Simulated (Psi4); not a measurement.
# LiF (SMILES [Li][F]): CCSD/def2-SVP (Cholesky decomposition, cholesky tolerance 1e-05, sweep point 7)

Aim: the vertical ionisation energy of LiF at CCSD/def2-SVP (Cholesky decomposition, cholesky tolerance 1e-05, sweep point 7), from 2 runs. The job is set up through a Python script.

Program for the calculation: Psi4 1.11.

2 further runs of the same task are left out: 2 set aside as unsound or not needed.

## Step 1: The system as given

LiF has 2 atoms, charge 0, and is taken as a singlet. As SMILES, `[Li][F]`. Geometry: relaxed at PBE0-D4/def2-TZVP.

Bond lengths: Li1–F2 1.560 Å.

## Step 2: A single-point energy at CCSD/def2-SVP (Cholesky decomposition, cholesky tolerance 1e-05, sweep point 7)

The input, fli.py:

```python
import psi4

psi4.set_memory(1600000000)
psi4.set_num_threads(1)
psi4.core.set_output_file('output.dat', False)

m = psi4.geometry("""
0 1
Li    -1.25559073     0.41265949    -0.65186103
F      1.25559073    -0.41265949     0.65186103
units bohr
symmetry c1
""")

psi4.set_options({
    'basis': 'def2-SVP',
    'puream': True,
    'scf_type': 'cd',
    'num_frozen_docc': 1,
    'cholesky_tolerance': 1e-05,
})

result, w = psi4.energy('ccsd', molecule=m, return_wfn=True)
print('E =', round(result, 9))
for k, v in sorted(psi4.core.scalar_variables().items()):
    print(f'{k:45s} {v:18.10f}')
```

Launch:

```bash
python fli.py
```

output.dat:

```text
[...]
  Running in c1 symmetry.
[...]
  Nuclear repulsion =    9.160769995074576
[...]
  Multiplicity = 1
[...]
  Nalpha       = 6
  Nbeta        = 6
[...]
    Number of basis functions: 23
[...]
   @RHF iter   1:  -106.76653381420256   -6.41343e-01   2.05724e-02 DIIS/ADIIS
[...]
   @RHF iter  10:  -106.84898787591948   -4.26326e-13   2.58892e-09 DIIS
[...]
    Orbital Energies [Eh]
    ---------------------
    Doubly Occupied:
       1A    -26.084259     2A     -2.429430     3A     -1.329619
       4A     -0.480499     5A     -0.456499     6A     -0.456499
[...]
  @RHF Final Energy:  -106.84898787591948
   => Energetics <=
    Nuclear Repulsion Energy =              9.1607699950745758
    One-Electron Energy =                -169.5459070827197365
    Two-Electron Energy =                  53.5361492117256716
    Total Energy =                       -106.8489878759194767
[...]
 Multipole Moments:
 ------------------------------------------------------------------------------------
     Multipole            Electronic (a.u.)      Nuclear  (a.u.)        Total (a.u.)
 ------------------------------------------------------------------------------------
 L = 1.  Multiply by 2.5417464519 to convert [e a0] to [Debye]
 Dipole X            :         -0.0000000            0.0000000           -0.0000000
 Dipole Y            :          0.0000000            0.0000000            0.0000000
 Dipole Z            :         -3.1472987            0.6966421           -2.4506566
 Magnitude           :                                                    2.4506566
[...]
      * MP2 total energy                      = -107.053248700488496
[...]
      * CCSD total energy                     = -107.054811938652065
```

On the terminal:

```text
E = -107.054811939
CC D1 DIAGNOSTIC                                    0.0354833525
CC D2 DIAGNOSTIC                                    0.1026604490
CC NEW D1 DIAGNOSTIC                                0.0354833525
CC T1 DIAGNOSTIC                                    0.0166914952
CCSD CORRELATION ENERGY                            -0.2058275935
CCSD DOUBLES ENERGY                                -0.2058275935
CCSD ITERATIONS                                    15.0000000000
CCSD OPPOSITE-SPIN CORRELATION ENERGY              -0.1564507003
CCSD SAME-SPIN CORRELATION ENERGY                  -0.0493768932
CCSD SINGLES ENERGY                                 0.0000000000
CCSD TOTAL ENERGY                                -107.0548119387
CURRENT CORRELATION ENERGY                         -0.2058275935
CURRENT ENERGY                                   -107.0548119387
CURRENT REFERENCE ENERGY                         -106.8489878759
DD SOLVATION ENERGY                                 0.0000000000
HF KINETIC ENERGY                                 106.7321520154
HF POTENTIAL ENERGY                              -213.5811398913
HF TOTAL ENERGY                                  -106.8489878759
HF VIRIAL RATIO                                     2.0010946642
MP2 CORRELATION ENERGY                             -0.2042643553
MP2 DOUBLES ENERGY                                 -0.2042643553
MP2 OPPOSITE-SPIN CORRELATION ENERGY               -0.1478968997
MP2 SAME-SPIN CORRELATION ENERGY                   -0.0563674557
MP2 SINGLES ENERGY                                 -0.0000000000
MP2 TOTAL ENERGY                                 -107.0532487005
NUCLEAR REPULSION ENERGY                            9.1607699951
ONE-ELECTRON ENERGY                              -169.5459070827
PCM POLARIZATION ENERGY                             0.0000000000
PE ENERGY                                           0.0000000000
SCF ITERATION ENERGY                             -106.8489878759
SCF ITERATIONS                                     10.0000000000
SCF TOTAL ENERGY                                 -106.8489878759
TWO-ELECTRON ENERGY                                53.5361492117
```

Wall time 3.3 s (1 thread of Intel Xeon at 2.70GHz, shared host); peak memory 0.19 GiB.

## Step 3: The doublet cation, same level

The input, job.py:

```python
import psi4

psi4.set_memory(1600000000)
psi4.set_num_threads(1)
psi4.core.set_output_file('output.dat', False)

m = psi4.geometry("""
1 2
Li    -1.25559073     0.41265949    -0.65186103
F      1.25559073    -0.41265949     0.65186103
units au
symmetry c1
""")

options = {'basis': 'def2-SVP', 'reference': 'uhf', 'puream': True, 'scf_type': 'cd', 'num_frozen_docc': 1, 'cholesky_tolerance': 1e-05, 'maxiter': 100}
psi4.set_options(options)

E = psi4.energy("ccsd")
print(f'total energy {E:.8f} hartree = {E * 27.211386:.5f} eV')
for k, v in sorted(psi4.core.scalar_variables().items()):
    print(f'{k:45s} {v:18.10f}')
```

Launch:

```bash
python job.py
```

output.dat:

```text
[...]
  Running in c1 symmetry.
[...]
  Nuclear repulsion =    9.160769995074576
[...]
  Multiplicity = 2
[...]
  Nalpha       = 6
  Nbeta        = 5
[...]
    Number of basis functions: 23
[...]
   @UHF iter   1:  -106.49596740402329   -3.70777e-01   7.53164e-03 ADIIS/DIIS
[...]
   @UHF iter  13:  -106.50627828752185   -4.83169e-13   2.05390e-09 DIIS
[...]
   @S^2 Observed:                7.526901304E-01
[...]
    Orbital Energies [Eh]
    ---------------------
    Alpha Occupied:
       1A    -26.723397     2A     -2.768869     3A     -1.971517
       4A     -1.164344     5A     -1.071045     6A     -1.053734
    Alpha Virtual:
       7A     -0.172658     8A     -0.094424     9A     -0.088150
      10A     -0.062432    11A     -0.005248    12A      0.431567
      13A      0.435409    14A      0.541521    15A      1.078201
      16A      1.144543    17A      1.158205    18A      1.409673
      19A      2.995251    20A      3.006852    21A      3.011634
      22A      3.084095    23A      3.140325
[...]
  @UHF Final Energy:  -106.50627828752185
   => Energetics <=
    Nuclear Repulsion Energy =              9.1607699950745758
    One-Electron Energy =                -163.3380468434949648
    Two-Electron Energy =                  47.6709985608985392
    Total Energy =                       -106.5062782875218375
  UHF NO Occupations:
  HONO-2 :    4  A 1.9998135
  HONO-1 :    5  A 1.9989910
[...]
 Multipole Moments:
 ------------------------------------------------------------------------------------
     Multipole            Electronic (a.u.)      Nuclear  (a.u.)        Total (a.u.)
 ------------------------------------------------------------------------------------
 L = 1.  Multiply by 2.5417464519 to convert [e a0] to [Debye]
 Dipole X            :         -0.0000000            0.0000000           -0.0000000
 Dipole Y            :          0.0000000            0.0000000            0.0000000
 Dipole Z            :         -2.6884516            0.6966421           -1.9918094
 Magnitude           :                                                    1.9918094
[...]
      * MP2 total energy                      = -106.648274725775892
[...]
      * CCSD total energy                     = -106.659880321171272
```

On the terminal:

```text
total energy -106.65988032 hartree = -2902.36317 eV
CC D1 DIAGNOSTIC                                    0.0000000000
CC D2 DIAGNOSTIC                                    0.0000000000
CC NEW D1 DIAGNOSTIC                                0.0000000000
CC T1 DIAGNOSTIC                                    0.0075740531
CCSD CORRELATION ENERGY                            -0.1536046632
CCSD DOUBLES ENERGY                                -0.1536046632
CCSD ITERATIONS                                    13.0000000000
CCSD OPPOSITE-SPIN CORRELATION ENERGY              -0.1188838152
CCSD SAME-SPIN CORRELATION ENERGY                  -0.0347208480
CCSD SINGLES ENERGY                                -0.0000000000
CCSD TOTAL ENERGY                                -106.6598803212
CURRENT CORRELATION ENERGY                         -0.1536046632
CURRENT ENERGY                                   -106.6598803212
CURRENT REFERENCE ENERGY                         -106.5062782875
DD SOLVATION ENERGY                                 0.0000000000
HF KINETIC ENERGY                                 106.6525392274
HF POTENTIAL ENERGY                              -213.1588175149
HF TOTAL ENERGY                                  -106.5062782875
HF VIRIAL RATIO                                     1.9986286221
MP2 CORRELATION ENERGY                             -0.1419990678
MP2 DOUBLES ENERGY                                 -0.1419990678
MP2 OPPOSITE-SPIN CORRELATION ENERGY               -0.1060803427
MP2 SAME-SPIN CORRELATION ENERGY                   -0.0359187251
MP2 SINGLES ENERGY                                 -0.0000000000
MP2 TOTAL ENERGY                                 -106.6482747258
NUCLEAR REPULSION ENERGY                            9.1607699951
ONE-ELECTRON ENERGY                              -163.3380468435
PCM POLARIZATION ENERGY                             0.0000000000
PE ENERGY                                           0.0000000000
SCF ITERATION ENERGY                             -106.5062782875
SCF ITERATIONS                                     13.0000000000
SCF TOTAL ENERGY                                 -106.5062782875
TWO-ELECTRON ENERGY                                47.6709985609
```

It took 3.3 s on 1 thread of Intel Xeon at 2.70GHz, shared host; peak memory 0.19 GiB.

## Step 4: Summary of results

Level: CCSD/def2-SVP (Cholesky decomposition, cholesky tolerance 1e-05, sweep point 7), 1 core orbital frozen.

```
                                                                  quantity          value
                                                 singlet LiF: total energy  -107.05481 Eh
                          singlet LiF: HOMO energy (Hartree–Fock orbitals)      -12.42 eV
                          singlet LiF: LUMO energy (Hartree–Fock orbitals)        0.18 eV
                        singlet LiF: HOMO–LUMO gap (Hartree–Fock orbitals)       12.60 eV
                   singlet LiF: correlation energy (1 core orbital frozen)     -205.8 mEh
                                                singlet LiF: T1 diagnostic          0.017
                                              doublet cation: total energy  -106.65988 Eh
doublet cation: HOMO energy (Hartree–Fock orbitals) (highest over α and β)      -27.25 eV
 doublet cation: LUMO energy (Hartree–Fock orbitals) (lowest over α and β)       -7.21 eV
                doublet cation: correlation energy (1 core orbital frozen)     -153.6 mEh
                         doublet cation: ⟨S²⟩ of the reference determinant          0.753
                                             doublet cation: T1 diagnostic          0.008
                        vertical ionisation energy (to the doublet cation)      10.747 eV
```

In words: Removing an electron at fixed nuclei costs 10.75 eV (248 kcal/mol).
